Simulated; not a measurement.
# CH₃Al (singlet): inputs that go wrong at distance Al1–H3 = 1.282 Å

2 inputs are run for CH₃Al (singlet) as typed; the log has to tell whether the result can be used and what must change.

Method: the settings change from run to run; program: unnamed code, Gaussian basis.

23 further runs of the same task are left out: 2 for a known fault of the program, 16 that didn't finish, 5 set aside as unsound or not needed.

### 1 The system

The geometry derives from a PBE0/def2-TZVP stationary point (not a proven minimum). One bond is set to the value named and the two fragments are kept rigid.

5 atoms, charge 0, spin multiplicity 1.

Atoms are counted from 1 here; the program's logs count them from 0.

Bond lengths: Al1–C2 1.845 Å, Al1–H3 1.282 Å, Al1–H4 1.583 Å, C2–H5 1.084 Å. Angles: C2–Al1–H3 115.2°, C2–Al1–H4 115.2°, H3–Al1–H4 129.7°, Al1–C2–H5 180.0°.

Coordinates:

```xyz
5
charge 0, multiplicity 1
Al    0.0000    0.0065    0.5685
C     0.0000    0.0065   -1.2766
H     0.0000    1.1668    1.1137
H     0.0000   -1.4259    1.2416
H     0.0000    0.0065   -2.3603
```

### 2 Try 1

in.yaml

```yaml
crystal:
  periodic: [false, false, false]
  atoms:
    - {symbol: Al, position_ang: [0.000000, 0.006530, 0.568456]}
    - {symbol: C, position_ang: [0.000000, 0.006530, -1.276591]}
    - {symbol: H, position_ang: [0.000000, 1.166817, 1.113670]}
    - {symbol: H, position_ang: [0.000000, -1.425946, 1.241570]}
    - {symbol: H, position_ang: [0.000000, 0.006530, -2.360280]}
basis:
  gaussian: {orbitals: cc-pVDZ}
hamiltonian: {xc: pbe0}
correlation: {active_space: {window: {electrons: 2, orbitals: 2}}}
accuracy: high
```

Command:

```sh
dft run in.yaml --threads 1 --pin off --events-out ev --progress --plain --max-ram 2393MiB
```

Standard output:

```text
Error: invalid value for `correlation.active_space`: it starts from restricted Hartree–Fock orbitals; set hamiltonian.xc: hf without magnetization.spin_polarized
```

Run time: 0.03 s. Hardware: 1 thread of Arm Neoverse V1, shared host.

What is wrong: The run was refused. An active space is asked on a functional's orbitals. To mend it, start from Hartree-Fock.

### 3 Try 2

in.yaml

```yaml
crystal:
  periodic: [false, false, false]
  atoms:
    - {symbol: Al, position_ang: [0.000000, 0.006530, 0.568456]}
    - {symbol: C, position_ang: [0.000000, 0.006530, -1.276591]}
    - {symbol: H, position_ang: [0.000000, 1.166817, 1.113670]}
    - {symbol: H, position_ang: [0.000000, -1.425946, 1.241570]}
    - {symbol: H, position_ang: [0.000000, 0.006530, -2.360280]}
basis:
  gaussian: {orbitals: aug-cc-pVDZ}
correlation: {method: sc_nevpt2, electrons: outside_noble_gas, active_space: {window: {electrons: 2, orbitals: 2}, places: [1, 2]}}
```

Same command.

Standard output:

```text
Error: invalid value for `correlation.active_space`: name one of window, places and ras
```

It took 0.03 s on 1 thread of Arm Neoverse V1, shared host.

Diagnosis: The run was refused. The active space is defined twice. Fix: keep one definition.

### 4 Summary

```tsv
try	level	ended	cause	time
1	CASSCF(2,2)/cc-pVDZ	refused	an active space is asked on a functional's orbitals	0.03 s
2	NEVPT2(2,2)/aug-cc-pVDZ	refused	the active space is defined twice	0.03 s
```

2 refused.
